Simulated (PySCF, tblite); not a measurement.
# BH3: changes of charge

Wanted: changes of charge for BH3 (`B`).

Computed with tblite 0.8.0 and PySCF 2.14.0 and routines of our own; the level stands in each step. Atoms count from 0.

## (1) The system as given

4 atoms, charge 0, multiplicity 1; geometry from: start built from the parent or by distance geometry.

## (2) Optimising the geometry with GFN2-xTB

The job: settings as JSON, then the geometry in Å.

```
{"job": {"kind": "relax", "xc": "GFN2-xTB", "basis": "xTB"}, "charge": 0, "multiplicity": 1}
B      0.018400    -0.019000     0.043500
H     -0.149600     1.157500    -0.042100
H     -0.944900    -0.700900    -0.034500
H      1.096600    -0.428100    -0.012600
```

The run is started by

```console
> OMP_NUM_THREADS=1 python redox_run.py task.json out
```

This one command runs all jobs of the session in turn.

Output:

```text
step      E/eV     max force
  0     -74.52532    1.086
  1     -74.54360    0.498
  2     -74.55210    0.371
  3     -74.55738    0.308
  4     -74.56124    0.188
  5     -74.56217    0.092
  6     -74.56252    0.048
  7     -74.56260    0.027
  8     -74.56262    0.014
  9     -74.56263    0.016
 10     -74.56264    0.014
 11     -74.56265    0.007
```

Along the way:

```csv
step,energy from step 0 (eV),largest force (eV/Å)
0,0.0000,1.0859
1,-0.0183,0.4979
2,-0.0268,0.3714
3,-0.0321,0.3081
4,-0.0359,0.1884
5,-0.0369,0.0917
6,-0.0372,0.0484
7,-0.0373,0.0269
8,-0.0373,0.0137
9,-0.0373,0.0162
10,-0.0373,0.0142
11,-0.0373,0.0072
```

Close pairs (by a distance rule), those that changed most:

```csv
bond,before (Å),after (Å),change (Å)
B0–H1,1.192,1.164,-0.027
B0–H2,1.183,1.164,-0.018
B0–H3,1.155,1.165,+0.010
```

The final coordinates are the input of the step that follows.

## (3) Vibrational analysis with GFN2-xTB

The job: settings as JSON, then the geometry in Å.

```
{"job": {"kind": "ir", "xc": "GFN2-xTB", "basis": "xTB"}, "charge": 0, "multiplicity": 1}
B      0.005023     0.002425    -0.011389
H     -0.147625     1.156674    -0.023428
H     -0.918250    -0.707162    -0.015741
H      1.081321    -0.442390     0.004850
```

Output:

```text
mode    cm-1     km/mol
  1     882.2    276.50
  2    1164.1     23.64
  3    1164.5     23.63
  4    2658.2      0.05
  5    2727.7    119.72
  6    2729.7    119.67
ZPE 67.747  H(298)-E 77.916  G(298)-E 21.778 kJ/mol  S 188.29 J/(mol K)
```

The strongest bands and the atoms that carry them (share of the mass-weighted mode):

```csv
cm⁻¹,km/mol,atoms
882,276.5,"H2 26 %, H1 26 %, H3 26 %, B0 22 %"
1164,23.6,"H2 46 %, H1 43 %, B0 10 %"
1164,23.6,"H3 59 %, H1 16 %, H2 14 %, B0 10 %"
2728,119.7,"H3 56 %, H2 25 %, B0 11 %"
2730,119.7,"H1 53 %, H2 35 %, B0 11 %"
```

## (4) Relaxing the molecule at PBE0-D3(BJ)/ma-def2-SVP

The job: settings as JSON, then the geometry in Å.

```
{"job": {"xc": "PBE0", "basis": "ma-def2-SVP", "d3": "d3bj", "grid": 1, "kind": "geom"}, "charge": 0, "multiplicity": 1}
B      0.005023     0.002425    -0.011389
H     -0.147625     1.156674    -0.023428
H     -0.918250    -0.707162    -0.015741
H      1.081321    -0.442390     0.004850
```

Output:

```text
step   0  E = -26.53383276  max force = 0.021483
step   1  E = -26.53631277  max force = 0.000231
step   2  E = -26.53631310  max force = 0.000014
optimisation converged
```

Wall time 0.7 s (1 thread of Arm Neoverse V1, shared host).

The steps of the relaxation:

```csv
step,energy from step 0 (eV),largest force component (eV/Å)
0,0.0000,1.1047
1,-0.0675,0.0119
2,-0.0675,0.0007
```

Close pairs (by a distance rule), those that changed most:

```csv
bond,before (Å),after (Å),change (Å)
B0–H1,1.164,1.206,+0.042
B0–H2,1.164,1.206,+0.042
B0–H3,1.165,1.206,+0.042
```

The next job starts from the end point, and lists it.

```csv
at the end point,value
point group (found at 0.08 Å tolerance),D3h
"rotational constants (GHz, main isotopes)","229.7, 229.7, 114.8"
dipole moment (D),0.00
```

## (5) Harmonic vibrations (BH3): PBE0-D3(BJ)/ma-def2-SVP

The job: settings as JSON, then the geometry in Å.

```
{"job": {"xc": "PBE0", "basis": "ma-def2-SVP", "d3": "d3bj", "grid": 2, "kind": "hessian"}, "charge": 0, "multiplicity": 1}
B      0.005016     0.002324    -0.011597
H     -0.153098     1.198288    -0.024017
H     -0.951710    -0.732624    -0.016119
H      1.119763    -0.458699     0.005323
```

Output:

```text
coarse grid: 2952 points
cycle   1  E = -26.5285266142  dE = -2.493e-01  |g| = 7.032e-02  |ddm| = 1.545e+00
cycle   2  E = -26.5305851288  dE = -2.059e-03  |g| = 1.346e-02  |ddm| = 1.373e-01
cycle   3  E = -26.5306531083  dE = -6.798e-05  |g| = 6.600e-03  |ddm| = 2.586e-02
cycle   4  E = -26.5306702431  dE = -1.713e-05  |g| = 4.680e-04  |ddm| = 9.004e-03
cycle   5  E = -26.5306703288  dE = -8.570e-08  |g| = 1.245e-05  |ddm| = 7.324e-04
final grid: 27328 points
cycle   6  E = -26.5363127219  dE = -7.280e-06  |g| = 1.616e-03  |ddm| = 8.488e-03
cycle   7  E = -26.5363133325  dE = -6.106e-07  |g| = 9.889e-04  |ddm| = 3.171e-03
cycle   8  E = -26.5363137033  dE = -3.708e-07  |g| = 1.539e-05  |ddm| = 1.243e-03
cycle   9  E = -26.5363137034  dE = -1.068e-10  |g| = 2.421e-06  |ddm| = 2.963e-05
cycle  10  E = -26.5363137034  dE = -2.743e-12  |g| = 3.797e-07  |ddm| = 4.364e-06
converged SCF energy = -26.5363137034

mode    cm-1
  1    1128.8
  2    1169.0
  3    1169.0
  4    2544.8
  5    2701.0
  6    2701.1
ZPE 68.269  H(298)-E 78.343  G(298)-E 22.063 kJ/mol  S 188.77 J/(mol K)
```

Run time: 2.3 s. Hardware: 1 thread of Arm Neoverse V1, shared host.

Zero-point energy 68.27 kJ/mol (xTB gave 67.75).

## (6) Single point (BH3): B3LYP-D3(BJ)/ma-def2-TZVP

Geometry: PBE0-D3(BJ)/ma-def2-SVP.

The job: settings as JSON, then the geometry in Å.

```
{"job": {"kind": "sp", "xc": "B3LYP", "basis": "ma-def2-TZVP", "d3": "d3bj", "grid": 2}, "charge": 0, "multiplicity": 1}
B      0.005016     0.002324    -0.011597
H     -0.153098     1.198288    -0.024017
H     -0.951710    -0.732624    -0.016119
H      1.119763    -0.458699     0.005323
```

Output:

```text
coarse grid: 2952 points
cycle   1  E = -26.6219528418  dE = -2.494e-01  |g| = 9.648e-02  |ddm| = 1.117e+00
cycle   2  E = -26.6248502715  dE = -2.897e-03  |g| = 3.746e-02  |ddm| = 1.443e-01
cycle   3  E = -26.6253314646  dE = -4.812e-04  |g| = 1.290e-02  |ddm| = 4.592e-02
cycle   4  E = -26.6253873555  dE = -5.589e-05  |g| = 5.860e-04  |ddm| = 1.123e-02
cycle   5  E = -26.6253874554  dE = -9.995e-08  |g| = 6.808e-06  |ddm| = 7.763e-04
final grid: 27328 points
cycle   6  E = -26.6248597389  dE = -6.167e-06  |g| = 1.044e-03  |ddm| = 9.993e-03
cycle   7  E = -26.6248598980  dE = -1.591e-07  |g| = 6.642e-04  |ddm| = 1.288e-03
cycle   8  E = -26.6248600416  dE = -1.436e-07  |g| = 4.279e-05  |ddm| = 6.147e-04
cycle   9  E = -26.6248600423  dE = -6.948e-10  |g| = 3.418e-06  |ddm| = 4.339e-05
converged SCF energy = -26.6248600423
```

It took 0.32 s on 1 thread of Arm Neoverse V1, shared host.

## (7) Single point (BH3+ (doublet)): B3LYP-D3(BJ)/ma-def2-TZVP

Geometry: PBE0-D3(BJ)/ma-def2-SVP, that of another charge or spin state.

The job: settings as JSON, then the geometry in Å.

```
{"job": {"kind": "sp", "xc": "B3LYP", "basis": "ma-def2-TZVP", "d3": "d3bj", "grid": 2}, "charge": 1, "multiplicity": 2}
B      0.005016     0.002324    -0.011597
H     -0.153098     1.198288    -0.024017
H     -0.951710    -0.732624    -0.016119
H      1.119763    -0.458699     0.005323
```

Output:

```text
final grid: 27328 points
cycle   1  E = -26.1370550237  dE = -2.895e-02  |g| = 9.963e-02  |ddm| = 2.935e-01
cycle   2  E = -26.1416707419  dE = -4.616e-03  |g| = 5.981e-02  |ddm| = 1.422e-01
cycle   3  E = -26.1442469565  dE = -2.576e-03  |g| = 5.100e-03  |ddm| = 5.271e-02
cycle   4  E = -26.1443093168  dE = -6.236e-05  |g| = 4.636e-03  |ddm| = 1.083e-02
cycle   5  E = -26.1443493275  dE = -4.001e-05  |g| = 3.085e-03  |ddm| = 6.441e-03
cycle   6  E = -26.1444067864  dE = -5.746e-05  |g| = 2.879e-03  |ddm| = 1.187e-02
cycle   7  E = -26.1444810692  dE = -7.428e-05  |g| = 2.391e-03  |ddm| = 1.730e-02
cycle   8  E = -26.1446111232  dE = -1.301e-04  |g| = 1.959e-03  |ddm| = 5.915e-02
cycle   9  E = -26.1446087800  dE =  2.343e-06  |g| = 2.747e-03  |ddm| = 5.072e-03
cycle  10  E = -26.1446082378  dE =  5.422e-07  |g| = 2.129e-03  |ddm| = 1.234e-02
cycle  11  E = -26.1446161436  dE = -7.906e-06  |g| = 1.453e-04  |ddm| = 1.206e-02
cycle  12  E = -26.1446162145  dE = -7.093e-08  |g| = 2.422e-05  |ddm| = 1.328e-03
cycle  13  E = -26.1446162150  dE = -4.450e-10  |g| = 3.224e-06  |ddm| = 2.464e-05
converged SCF energy = -26.1446162150
```

It took 0.91 s on 1 thread of Arm Neoverse V1, shared host.

## (8) Geometry optimisation with GFN2-xTB

This step treats BH₃+ (doublet).

The job: settings as JSON, then the geometry in Å.

```
{"job": {"kind": "relax", "xc": "GFN2-xTB", "basis": "xTB"}, "charge": 1, "multiplicity": 2}
B      0.021300    -0.003800    -0.016900
H     -0.163800     1.206900    -0.047000
H     -0.934300    -0.740200    -0.012900
H      1.117300    -0.444100    -0.015300
```

Output:

```text
step      E/eV     max force
  0     -58.29134    0.618
  1     -58.29954    0.406
  2     -58.30501    0.134
  3     -58.30549    0.097
  4     -58.30668    0.163
  5     -58.30848    0.378
  6     -57.30595   12.946
  7     -58.30837    0.477
  8     -58.30774    0.541
  9     -58.31040    0.312
 10     -58.31271    0.279
 11     -58.34269    1.949
 12     -58.37127    1.220
 13     -58.40823    0.840
 14     -58.44092    0.209
 15     -58.44199    0.095
 16     -58.44225    0.040
 17     -58.44227    0.025
 18     -58.44230    0.021
 19     -58.44233    0.029
 20     -58.44244    0.061
 21     -58.44269    0.121
 22     -58.44315    0.231
 23     -58.44387    0.253
 24     -58.44531    0.226
 25     -58.44688    0.168
 26     -58.44790    0.079
 27     -58.44810    0.073
 28     -58.44828    0.064
 29     -58.44881    0.020
 30     -58.44884    0.009
```

The steps of the relaxation: (the energy doesn't fall at every step)

```csv
step,energy from step 0 (eV),largest force (eV/Å)
0,0.0000,0.6175
1,-0.0082,0.4065
2,-0.0137,0.1337
3,-0.0142,0.0967
4,-0.0153,0.1626
5,-0.0171,0.3783
6,0.9854,12.9459
7,-0.0170,0.4767
8,-0.0164,0.5410
9,-0.0191,0.3122
10,-0.0214,0.2787
11,-0.0513,1.9495
12,-0.0799,1.2199
13,-0.1169,0.8396
14,-0.1496,0.2091
15,-0.1506,0.0946
16,-0.1509,0.0398
17,-0.1509,0.0250
18,-0.1510,0.0207
19,-0.1510,0.0290
20,-0.1511,0.0611
21,-0.1514,0.1212
22,-0.1518,0.2307
23,-0.1525,0.2528
24,-0.1540,0.2262
25,-0.1555,0.1680
26,-0.1566,0.0793
27,-0.1568,0.0735
28,-0.1569,0.0635
29,-0.1575,0.0203
30,-0.1575,0.0086
```

Distances of close pairs at the start and the end, largest changes first:

```csv
bond,before (Å),after (Å),change (Å)
B0–H1,1.225,1.203,-0.022
B0–H3,1.181,1.166,-0.015
B0–H2,1.206,1.203,-0.004
```

The end geometry stands in the next job.

## (9) Vibrational analysis with GFN2-xTB

The job: settings as JSON, then the geometry in Å.

```
{"job": {"kind": "ir", "xc": "GFN2-xTB", "basis": "xTB"}, "charge": 1, "multiplicity": 2}
B      0.125067    -0.045506    -0.023246
H     -0.317592     1.072970    -0.041869
H     -0.975212    -0.531424    -0.017549
H      1.208176    -0.477205    -0.009455
```

Output:

```text
mode    cm-1     km/mol
  1     229.6      1.63
  2     682.3     49.95
  3     941.5     51.94
  4    2194.8    440.20
  5    2315.8     21.91
  6    2694.8     39.43
ZPE 54.184  H(298)-E 65.891  G(298)-E 2.666 kJ/mol  S 212.06 J/(mol K)
```

Which atoms move in the most intense modes:

```csv
cm⁻¹,km/mol,atoms
230,1.6,"H3 59 %, H1 15 %, H2 13 %, B0 13 %"
682,50.0,"H3 40 %, B0 21 %, H2 20 %, H1 19 %"
942,51.9,"H2 47 %, H1 45 %"
2195,440.2,"H1 47 %, H2 45 %"
2316,21.9,"H2 47 %, H1 45 %"
2695,39.4,"H3 88 %, B0 10 %"
```

## (10) Relaxing the molecule at PBE0-D3(BJ)/ma-def2-SVP

This step treats BH₃+ (doublet).

The job: settings as JSON, then the geometry in Å.

```
{"job": {"xc": "PBE0", "basis": "ma-def2-SVP", "d3": "d3bj", "grid": 1, "kind": "geom"}, "charge": 1, "multiplicity": 2}
B      0.125067    -0.045506    -0.023246
H     -0.317592     1.072970    -0.041869
H     -0.975212    -0.531424    -0.017549
H      1.208176    -0.477205    -0.009455
```

Output:

```text
step   0  E = -26.08504216  max force = 0.062887
step   1  E = -26.09887357  max force = 0.007085
step   2  E = -26.10001545  max force = 0.002813
step   3  E = -26.10013677  max force = 0.000441
step   4  E = -26.10011607  max force = 0.001646
step   5  E = -26.10013602  max force = 0.000591
step   6  E = -26.10013912  max force = 0.000186
optimisation converged
```

Wall time 1.8 s (1 thread of Arm Neoverse V1, shared host).

Step by step:

```csv
step,energy from step 0 (eV),largest force component (eV/Å)
0,0.0000,3.2338
1,-0.3764,0.3643
2,-0.4074,0.1447
3,-0.4107,0.0227
4,-0.4102,0.0846
5,-0.4107,0.0304
6,-0.4108,0.0096
```

Close pairs (by a distance rule), those that changed most:

```csv
bond,before (Å),after (Å),change (Å)
B0–H1,1.203,1.287,+0.084
B0–H2,1.203,1.286,+0.083
B0–H3,1.166,1.190,+0.024
```

The next job starts from the end point, and lists it.

```csv
at the end point,value
point group (found at 0.08 Å tolerance),C2v
"rotational constants (GHz, main isotopes)","477.8, 138.8, 107.5"
⟨S²⟩,0.754
```

## (11) Harmonic vibrations (BH3+ (doublet)): PBE0-D3(BJ)/ma-def2-SVP

The job: settings as JSON, then the geometry in Å.

```
{"job": {"xc": "PBE0", "basis": "ma-def2-SVP", "d3": "d3bj", "grid": 2, "kind": "hessian"}, "charge": 1, "multiplicity": 2}
B      0.226007    -0.086139    -0.019963
H     -0.483860     0.987748    -0.041536
H     -1.031754    -0.353328    -0.021206
H      1.330012    -0.529464    -0.009407
```

Output:

```text
coarse grid: 2952 points
cycle   1  E = -26.0690636694  dE =  1.882e-01  |g| = 1.575e-01  |ddm| = 1.116e+00
cycle   2  E = -26.0916421704  dE = -2.258e-02  |g| = 6.078e-02  |ddm| = 3.141e-01
cycle   3  E = -26.0944613362  dE = -2.819e-03  |g| = 8.469e-03  |ddm| = 1.009e-01
cycle   4  E = -26.0945191077  dE = -5.777e-05  |g| = 1.671e-03  |ddm| = 1.295e-02
cycle   5  E = -26.0945223339  dE = -3.226e-06  |g| = 4.486e-04  |ddm| = 3.324e-03
final grid: 27328 points
cycle   6  E = -26.1001425595  dE = -5.473e-06  |g| = 4.576e-04  |ddm| = 5.040e-03
cycle   7  E = -26.1001427418  dE = -1.823e-07  |g| = 1.781e-04  |ddm| = 9.420e-04
cycle   8  E = -26.1001427705  dE = -2.873e-08  |g| = 5.254e-05  |ddm| = 3.024e-04
cycle   9  E = -26.1001427747  dE = -4.120e-09  |g| = 8.974e-06  |ddm| = 1.255e-04
cycle  10  E = -26.1001427748  dE = -1.484e-10  |g| = 1.959e-06  |ddm| = 2.483e-05
cycle  11  E = -26.1001427748  dE = -6.665e-12  |g| = 5.719e-07  |ddm| = 4.235e-06
converged SCF energy = -26.1001427748

mode    cm-1
  1     521.1
  2     839.9
  3    1015.9
  4    1902.0
  5    2263.2
  6    2856.4
ZPE 56.216  H(298)-E 66.952  G(298)-E 5.525 kJ/mol  S 206.03 J/(mol K)
```

It took 4.3 s on 1 thread of Arm Neoverse V1, shared host.

Zero-point energy 56.22 kJ/mol (xTB gave 54.18).

## (12) Single point (BH3): B3LYP-D3(BJ)/ma-def2-TZVP

Geometry: PBE0-D3(BJ)/ma-def2-SVP, that of another charge or spin state.

The job: settings as JSON, then the geometry in Å.

```
{"job": {"kind": "sp", "xc": "B3LYP", "basis": "ma-def2-TZVP", "d3": "d3bj", "grid": 2}, "charge": 0, "multiplicity": 1}
B      0.226007    -0.086139    -0.019963
H     -0.483860     0.987748    -0.041536
H     -1.031754    -0.353328    -0.021206
H      1.330012    -0.529464    -0.009407
```

Output:

```text
coarse grid: 2952 points
cycle   1  E = -26.5613042439  dE = -2.100e-01  |g| = 8.225e-02  |ddm| = 1.163e+00
cycle   2  E = -26.5636394715  dE = -2.335e-03  |g| = 3.003e-02  |ddm| = 1.227e-01
cycle   3  E = -26.5640162483  dE = -3.768e-04  |g| = 6.686e-03  |ddm| = 3.198e-02
cycle   4  E = -26.5640351661  dE = -1.892e-05  |g| = 4.700e-04  |ddm| = 6.433e-03
cycle   5  E = -26.5640352381  dE = -7.204e-08  |g| = 5.681e-05  |ddm| = 5.935e-04
final grid: 27328 points
cycle   6  E = -26.5635052276  dE = -5.561e-06  |g| = 5.528e-04  |ddm| = 7.098e-03
cycle   7  E = -26.5635052906  dE = -6.309e-08  |g| = 3.379e-04  |ddm| = 1.021e-03
cycle   8  E = -26.5635053367  dE = -4.603e-08  |g| = 8.512e-05  |ddm| = 4.350e-04
cycle   9  E = -26.5635053392  dE = -2.543e-09  |g| = 7.456e-06  |ddm| = 8.534e-05
converged SCF energy = -26.5635053392
```

It took 0.28 s on 1 thread of Arm Neoverse V1, shared host.

## (13) Single point (BH3+ (doublet)): B3LYP-D3(BJ)/ma-def2-TZVP

Geometry: PBE0-D3(BJ)/ma-def2-SVP.

The job: settings as JSON, then the geometry in Å.

```
{"job": {"kind": "sp", "xc": "B3LYP", "basis": "ma-def2-TZVP", "d3": "d3bj", "grid": 2}, "charge": 1, "multiplicity": 2}
B      0.226007    -0.086139    -0.019963
H     -0.483860     0.987748    -0.041536
H     -1.031754    -0.353328    -0.021206
H      1.330012    -0.529464    -0.009407
```

Output:

```text
final grid: 27328 points
cycle   1  E = -26.1776566509  dE = -2.731e-02  |g| = 8.425e-02  |ddm| = 2.933e-01
cycle   2  E = -26.1811664561  dE = -3.510e-03  |g| = 4.458e-02  |ddm| = 1.239e-01
cycle   3  E = -26.1824951901  dE = -1.329e-03  |g| = 2.396e-03  |ddm| = 4.338e-02
cycle   4  E = -26.1825006585  dE = -5.468e-06  |g| = 7.315e-04  |ddm| = 2.909e-03
cycle   5  E = -26.1825012289  dE = -5.704e-07  |g| = 1.308e-04  |ddm| = 9.422e-04
cycle   6  E = -26.1825012548  dE = -2.587e-08  |g| = 2.710e-05  |ddm| = 2.276e-04
cycle   7  E = -26.1825012559  dE = -1.098e-09  |g| = 3.131e-06  |ddm| = 5.098e-05
converged SCF energy = -26.1825012559
```

It took 0.54 s on 1 thread of Arm Neoverse V1, shared host.

## (14) Single point (BH3− (doublet)): B3LYP-D3(BJ)/ma-def2-TZVP

Geometry: PBE0-D3(BJ)/ma-def2-SVP, that of another charge or spin state.

The job: settings as JSON, then the geometry in Å.

```
{"job": {"kind": "sp", "xc": "B3LYP", "basis": "ma-def2-TZVP", "d3": "d3bj", "grid": 2}, "charge": -1, "multiplicity": 2}
B      0.005016     0.002324    -0.011597
H     -0.153098     1.198288    -0.024017
H     -0.951710    -0.732624    -0.016119
H      1.119763    -0.458699     0.005323
```

Output:

```text
final grid: 27328 points
cycle   1  E = -26.5577790489  dE =  3.218e-02  |g| = 2.786e-01  |ddm| = 9.795e-01
cycle   2  E = -26.5049515730  dE =  5.283e-02  |g| = 4.076e-01  |ddm| = 9.783e-01
cycle   3  E = -26.6291553305  dE = -1.242e-01  |g| = 2.773e-02  |ddm| = 4.382e-01
cycle   4  E = -26.6300564248  dE = -9.011e-04  |g| = 4.769e-03  |ddm| = 6.956e-02
cycle   5  E = -26.6300775910  dE = -2.117e-05  |g| = 1.527e-03  |ddm| = 5.330e-03
cycle   6  E = -26.6300799548  dE = -2.364e-06  |g| = 3.800e-04  |ddm| = 2.698e-03
cycle   7  E = -26.6300801395  dE = -1.848e-07  |g| = 3.421e-05  |ddm| = 1.368e-03
cycle   8  E = -26.6300801416  dE = -2.090e-09  |g| = 6.188e-06  |ddm| = 2.023e-04
converged SCF energy = -26.6300801416
```

Run time: 0.62 s. Hardware: 1 thread of Arm Neoverse V1, shared host.

## (15) Geometry optimisation with GFN2-xTB

This step treats BH3− (doublet), labelled `[BH3-]` (the label fixes atoms and charge, not where charge and spin sit).

The job: settings as JSON, then the geometry in Å.

```
{"job": {"kind": "relax", "xc": "GFN2-xTB", "basis": "xTB"}, "charge": -1, "multiplicity": 2}
B      0.021300    -0.003800    -0.016900
H     -0.163800     1.206900    -0.047000
H     -0.934300    -0.740200    -0.012900
H      1.117300    -0.444100    -0.015300
```

Output:

```text
step      E/eV     max force
  0     -76.63653    0.919
  1     -76.65373    0.530
  2     -76.66575    0.148
  3     -76.66696    0.117
  4     -76.66739    0.092
  5     -76.66768    0.084
  6     -76.66813    0.136
  7     -76.67069    0.468
  8     -76.63506    1.630
  9     -76.67346    0.727
 10     -76.67596    0.905
 11     -76.62983    1.454
 12     -76.68067    1.106
 13     -76.68410    1.208
 14     -76.66373    1.315
 15     -76.69485    1.313
 16     -76.70095    1.310
 17     -76.68488    1.274
 18     -76.76039    0.936
 19     -76.78347    0.700
 20     -76.80636    0.205
 21     -76.80789    0.077
 22     -76.80815    0.063
 23     -76.80871    0.045
 24     -76.80883    0.037
 25     -76.80892    0.017
 26     -76.80892    0.009
```

Relaxation path: (the energy doesn't fall at every step)

```csv
step,energy from step 0 (eV),largest force (eV/Å)
0,0.0000,0.9193
1,-0.0172,0.5296
2,-0.0292,0.1485
3,-0.0304,0.1171
4,-0.0309,0.0920
5,-0.0312,0.0841
6,-0.0316,0.1356
7,-0.0342,0.4683
8,0.0015,1.6304
9,-0.0369,0.7273
10,-0.0394,0.9046
11,0.0067,1.4538
12,-0.0441,1.1057
13,-0.0476,1.2081
14,-0.0272,1.3149
15,-0.0583,1.3126
16,-0.0644,1.3096
17,-0.0484,1.2735
18,-0.1239,0.9358
19,-0.1469,0.6996
20,-0.1698,0.2047
21,-0.1714,0.0768
22,-0.1716,0.0631
23,-0.1722,0.0453
24,-0.1723,0.0370
25,-0.1724,0.0171
26,-0.1724,0.0089
```

Close pairs (by a distance rule), those that changed most:

```csv
bond,before (Å),after (Å),change (Å)
B0–H3,1.181,1.253,+0.072
B0–H2,1.206,1.254,+0.048
B0–H1,1.225,1.254,+0.028
```

The end geometry stands in the next job.

## (16) Vibrational analysis with GFN2-xTB

The job: settings as JSON, then the geometry in Å.

```
{"job": {"kind": "ir", "xc": "GFN2-xTB", "basis": "xTB"}, "charge": -1, "multiplicity": 2}
B      0.021291    -0.002236     0.257033
H     -0.166196     1.190612    -0.079490
H     -0.931912    -0.735486    -0.099005
H      1.117256    -0.434055    -0.170656
```

Output:

```text
mode    cm-1     km/mol
  1     835.8    206.88
  2    1171.0    339.37
  3    1171.6    337.31
  4    1753.2   1043.52
  5    1757.8   1043.97
  6    2009.0     19.27
ZPE 52.028  H(298)-E 62.233  G(298)-E 2.058 kJ/mol  S 201.83 J/(mol K)
```

The strongest bands and the atoms that carry them (share of the mass-weighted mode):

```csv
cm⁻¹,km/mol,atoms
836,206.9,"H3 27 %, H1 27 %, H2 27 %, B0 20 %"
1171,339.4,"H3 43 %, H1 41 %, B0 10 %"
1172,337.3,"H2 55 %, H1 18 %, H3 17 %, B0 10 %"
1753,1043.5,"H2 60 %, H1 23 %"
1758,1044.0,"H3 51 %, H1 38 %"
2009,19.3,"H3 34 %, H1 33 %, H2 32 %"
```

(Continued in part 2 of 4.)
